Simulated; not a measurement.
Breaking the B1–F2 bond in BF (multiplicity 1 held). Energies count from the point at 1.265 Å.


Restricted levels (R-, RO-) in cc, def2 and unpolarised 6-31G sets keep to the state of the molecule at rest. Unrestricted levels (U-) break spin symmetry where that is lower. Active spaces are followed from rest. Full CI gives the lowest state of the spin. Levels need not reach the same state.

Cores are frozen in the correlated methods.

Programs: an electronic-structure code.

```json
[
 {"level": "R-MP2/6-31G", "energy at R = 5.060 Å (kcal/mol)": "?"},
 {"level": "U-MP2/6-31G", "energy at R = 5.060 Å (kcal/mol)": "151.54"},
 {"level": "R-SCS-MP2/6-31G", "energy at R = 5.060 Å (kcal/mol)": "?"},
 {"level": "U-CCSD/6-31G", "energy at R = 5.060 Å (kcal/mol)": "143.20"},
 {"level": "CASSCF(10,8)/6-31G", "energy at R = 5.060 Å (kcal/mol)": "151.19"},
 {"level": "FIC-NEVPT4(SD) on CASSCF(10,8)/6-31G", "energy at R = 5.060 Å (kcal/mol)": "143.26"},
 {"level": "FIC-MRCISD on CASSCF(10,8)/6-31G", "energy at R = 5.060 Å (kcal/mol)": "142.02"},
 {"level": "FIC-MRCISD+Q on CASSCF(10,8)/6-31G", "energy at R = 5.060 Å (kcal/mol)": "140.07"},
 {"level": "FCI/6-31G", "energy at R = 5.060 Å (kcal/mol)": "145.50"}
]
```

Complete the blanks.


- R-MP2/6-31G, energy at R = 5.060 Å (kcal/mol): 183.28
- R-SCS-MP2/6-31G, energy at R = 5.060 Å (kcal/mol): 174.22

Doubts at one or more of the structures used: a restricted determinant that unrestricted orbitals would lower (R-MP2/6-31G, R-SCS-MP2/6-31G); a spin-contaminated determinant (U-MP2/6-31G, U-CCSD/6-31G).
